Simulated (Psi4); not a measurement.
# SiPH5 (SMILES [SiH3]P): CCSD(T)/6-31G(d) (Cholesky decomposition, spherical functions, cholesky tolerance 1e-05, sweep point 7)

What is the vertical ionisation energy of SiPH5 at CCSD(T)/6-31G* (Cholesky decomposition, spherical functions, cholesky tolerance 1e-05, sweep point 7)? 

Program for the calculation: Psi4 1.11.

2 further runs of the same task are left out: 2 set aside as unsound or not needed.

## 1. The molecule

The species is SiPH5 (7 atoms), meant as a singlet with charge 0. As SMILES, `[SiH3]P`. The coordinates come from a GFN2-xTB relaxation.

Bond lengths: Si1–P2 2.234 Å, Si1–H3 1.462 Å, Si1–H4 1.462 Å, Si1–H5 1.465 Å, P2–H6 1.383 Å, P2–H7 1.383 Å. Angles: Si1–P2–H6 95.7°, Si1–P2–H7 95.8°, P2–Si1–H3 106.9°, P2–Si1–H4 106.8°, P2–Si1–H5 113.1°, H6–P2–H7 92.2°, H3–Si1–H4 111.1°, H3–Si1–H5 109.5°, H4–Si1–H5 109.5°.

## 2. The energy at CCSD(T)/6-31G(d) (Cholesky decomposition, spherical functions, cholesky tolerance 1e-05, sweep point 7)

File h5psi.py:

```python
import psi4

psi4.set_memory('1600 MB')
psi4.set_num_threads(1)
psi4.core.set_output_file('run.log', False)

molecule = psi4.geometry("""
Si    -1.21099319    -0.68323048    -0.74818037
P      2.00558523    -0.01723430     1.90423922
H     -3.44969504    -1.13939147     0.80566584
H     -0.56487693    -2.91836075    -2.23862626
H     -1.68282001     1.45302931    -2.44466310
H      1.25606316     2.38150845     2.62127690
H      3.64671789     0.92367923     0.10026887
units bohr
symmetry c1
""")

psi4.set_options({
    'basis': '6-31G*',
    'puream': True,
    'scf_type': 'cd',
    'num_frozen_docc': 10,
    'cholesky_tolerance': 1e-05,
})

energy_value = psi4.energy("ccsd(t)", molecule=molecule)
print('E =', round(energy_value, 9))
for k, v in sorted(psi4.core.scalar_variables().items()):
    print(f'{k:45s} {v:18.10f}')
```

Launch:

```console
$ python h5psi.py
```

run.log:

```text
[...]
  Running in c1 symmetry.
[...]
  Nuclear repulsion =   91.502975548906178
[...]
  Multiplicity = 1
[...]
  Nalpha       = 17
  Nbeta        = 17
[...]
    Number of basis functions: 46
[...]
   @RHF iter   1:  -632.49171691696336   -4.59303e-01   3.75325e-03 DIIS/ADIIS
[...]
   @RHF iter  10:  -632.53086887403413   -3.86535e-12   6.16118e-09 DIIS
[...]
    Orbital Energies [Eh]
    ---------------------
    Doubly Occupied:
       1A    -79.909502     2A    -68.761234     3A     -7.472233
       4A     -6.128232     5A     -5.365658     6A     -5.365029
       7A     -5.363796     8A     -4.233309     9A     -4.233275
      10A     -4.233109    11A     -0.867774    12A     -0.709553
      13A     -0.541156    14A     -0.505853    15A     -0.488049
      16A     -0.449633    17A     -0.366027
[...]
  @RHF Final Energy:  -632.53086887403413
   => Energetics <=
    Nuclear Repulsion Energy =             91.5029755489061785
    One-Electron Energy =               -1058.0808440724795219
    Two-Electron Energy =                 334.0469996495391456
    Total Energy =                       -632.5308688740342404
[...]
 Multipole Moments:
 ------------------------------------------------------------------------------------
     Multipole            Electronic (a.u.)      Nuclear  (a.u.)        Total (a.u.)
 ------------------------------------------------------------------------------------
 L = 1.  Multiply by 2.5417464519 to convert [e a0] to [Debye]
 Dipole X            :          2.0720295           -2.2444638           -0.1724342
 Dipole Y            :         -0.7043682            0.9415574            0.2371892
 Dipole Z            :          2.3657100           -2.6650463           -0.2993363
 Magnitude           :                                                    0.4190400
[...]
      * MP2 total energy                      = -632.710520151066703
[...]
      * CCSD total energy                     = -632.752094569334190
[...]
      * CCSD(T) total energy                  = -632.757792390822374
```

The script printed:

```text
E = -632.757792391
(T) CORRECTION ENERGY                              -0.0056978215
CC D1 DIAGNOSTIC                                    0.0245848187
CC D2 DIAGNOSTIC                                    0.1546591396
CC NEW D1 DIAGNOSTIC                                0.0245848187
CC T1 DIAGNOSTIC                                    0.0127884302
CCSD CORRELATION ENERGY                            -0.2211993794
CCSD DOUBLES ENERGY                                -0.2211993794
CCSD ITERATIONS                                    12.0000000000
CCSD OPPOSITE-SPIN CORRELATION ENERGY              -0.1880507486
CCSD SAME-SPIN CORRELATION ENERGY                  -0.0331486308
CCSD SINGLES ENERGY                                 0.0000000000
CCSD TOTAL ENERGY                                -632.7520945693
CCSD(T) CORRELATION ENERGY                         -0.2268972009
CCSD(T) TOTAL ENERGY                             -632.7577923908
CURRENT CORRELATION ENERGY                         -0.2268972009
CURRENT ENERGY                                   -632.7577923908
CURRENT REFERENCE ENERGY                         -632.5308688740
DD SOLVATION ENERGY                                 0.0000000000
HF KINETIC ENERGY                                 633.0591824987
HF POTENTIAL ENERGY                             -1265.5900513727
HF TOTAL ENERGY                                  -632.5308688740
HF VIRIAL RATIO                                     1.9991654593
MP2 CORRELATION ENERGY                             -0.1796249611
MP2 DOUBLES ENERGY                                 -0.1796249611
MP2 OPPOSITE-SPIN CORRELATION ENERGY               -0.1483448235
MP2 SAME-SPIN CORRELATION ENERGY                   -0.0312801376
MP2 SINGLES ENERGY                                 -0.0000000000
MP2 TOTAL ENERGY                                 -632.7105201511
NUCLEAR REPULSION ENERGY                           91.5029755489
ONE-ELECTRON ENERGY                             -1058.0808440725
PCM POLARIZATION ENERGY                             0.0000000000
PE ENERGY                                           0.0000000000
SCF ITERATION ENERGY                             -632.5308688740
SCF ITERATIONS                                     10.0000000000
SCF TOTAL ENERGY                                 -632.5308688740
TWO-ELECTRON ENERGY                               334.0469996495
```

It took 4.8 s on 1 thread of Intel Xeon Platinum 8488C (Sapphire Rapids), shared host; peak memory 0.22 GiB.

## 3. The doublet cation, same level

File job.py:

```python
import psi4

psi4.set_memory(1600000000)
psi4.set_num_threads(1)
psi4.core.set_output_file('h5psi.out', False)

geom = psi4.geometry("""
1 2
Si    -1.21099319    -0.68323048    -0.74818037
P      2.00558523    -0.01723430     1.90423922
H     -3.44969504    -1.13939147     0.80566584
H     -0.56487693    -2.91836075    -2.23862626
H     -1.68282001     1.45302931    -2.44466310
H      1.25606316     2.38150845     2.62127690
H      3.64671789     0.92367923     0.10026887
units au
symmetry c1
""")

options = {'basis': '6-31G*', 'reference': 'uhf', 'puream': True, 'scf_type': 'cd', 'num_frozen_docc': 10, 'cholesky_tolerance': 1e-05, 'maxiter': 150}
psi4.set_options(options)

result = psi4.energy('ccsd(t)')
print(f'total energy {result:.8f} hartree = {result * 27.211386:.5f} eV')
```

Launch:

```console
$ python job.py
```

h5psi.out:

```text
[...]
  Running in c1 symmetry.
[...]
  Nuclear repulsion =   91.502975548906178
[...]
  Multiplicity = 2
[...]
  Nalpha       = 17
  Nbeta        = 16
[...]
    Number of basis functions: 46
[...]
   @UHF iter   1:  -632.14390521137102   -1.11492e-01   4.68739e-03 ADIIS/DIIS
[...]
   @UHF iter  15:  -632.20839380337259   -2.95586e-12   8.24090e-09 DIIS
[...]
   @S^2 Observed:                7.586235621E-01
[...]
    Orbital Energies [Eh]
    ---------------------
    Alpha Occupied:
       1A    -80.229526     2A    -68.978883     3A     -7.792987
       4A     -6.346587     5A     -5.695617     6A     -5.683337
       7A     -5.682105     8A     -4.453669     9A     -4.450316
      10A     -4.450164    11A     -1.167791    12A     -0.929181
      13A     -0.804275    14A     -0.758035    15A     -0.694801
      16A     -0.683586    17A     -0.682742
    Alpha Virtual:
      18A     -0.089245    19A     -0.086089    20A     -0.042025
      21A     -0.013512    22A     -0.007487    23A      0.081732
      24A      0.135833    25A      0.187074    26A      0.189175
[...]
  @UHF Final Energy:  -632.20839380337259
   => Energetics <=
    Nuclear Repulsion Energy =             91.5029755489061785
    One-Electron Energy =               -1049.3590039338837414
    Two-Electron Energy =                 325.6476345816050184
    Total Energy =                       -632.2083938033724735
  UHF NO Occupations:
  HONO-2 :   15  A 1.9993113
  HONO-1 :   16  A 1.9970910
[...]
 Multipole Moments:
 ------------------------------------------------------------------------------------
     Multipole            Electronic (a.u.)      Nuclear  (a.u.)        Total (a.u.)
 ------------------------------------------------------------------------------------
 L = 1.  Multiply by 2.5417464519 to convert [e a0] to [Debye]
 Dipole X            :          2.9616401           -2.2444638            0.7171763
 Dipole Y            :         -0.6065809            0.9415574            0.3349765
 Dipole Z            :          3.1495932           -2.6650463            0.4845468
 Magnitude           :                                                    0.9280823
[...]
      * MP2 total energy                      = -632.367574179139638
[...]
      * CCSD total energy                     = -632.410025361419457
[...]
      * CCSD(T) total energy                     = -632.415167782827893
```

Standard output:

```text
total energy -632.41516778 hartree = -17208.89324 eV
```

Wall time 6.6 s (1 thread of Intel Xeon Platinum 8488C (Sapphire Rapids), shared host); peak memory 0.22 GiB.

## 4. Outcome

At CCSD(T)/6-31G* (Cholesky decomposition, spherical functions, cholesky tolerance 1e-05, sweep point 7), 10 core orbitals frozen:

| quantity | value |
| --- | --- |
| singlet SiPH5: total energy | -632.75779 Eh |
| singlet SiPH5: HOMO energy (Hartree–Fock orbitals) | -9.96 eV |
| singlet SiPH5: LUMO energy (Hartree–Fock orbitals) | 3.61 eV |
| singlet SiPH5: HOMO–LUMO gap (Hartree–Fock orbitals) | 13.57 eV |
| singlet SiPH5: correlation energy (10 core orbitals frozen) | -226.9 mEh |
| singlet SiPH5: (T) correction | -5.70 mEh |
| singlet SiPH5: T1 diagnostic | 0.013 |
| doublet cation: total energy | -632.41517 Eh |
| doublet cation: HOMO energy (Hartree–Fock orbitals) (highest over α and β) | -18.29 eV |
| doublet cation: LUMO energy (Hartree–Fock orbitals) (lowest over α and β) | -7.69 eV |
| doublet cation: correlation energy (10 core orbitals frozen) | -206.8 mEh |
| doublet cation: (T) correction | -5.14 mEh |
| doublet cation: ⟨S²⟩ of the reference determinant | 0.759 |
| doublet cation: T1 diagnostic | 0.024 |
| vertical ionisation energy (to the doublet cation) | 9.323 eV |

Removing an electron at fixed nuclei costs 9.32 eV (900 kJ/mol). The triples (singlet SiPH5) make up 2.5 % of the correlation energy. The triples (doublet cation) make up 2.5 % of the correlation energy.
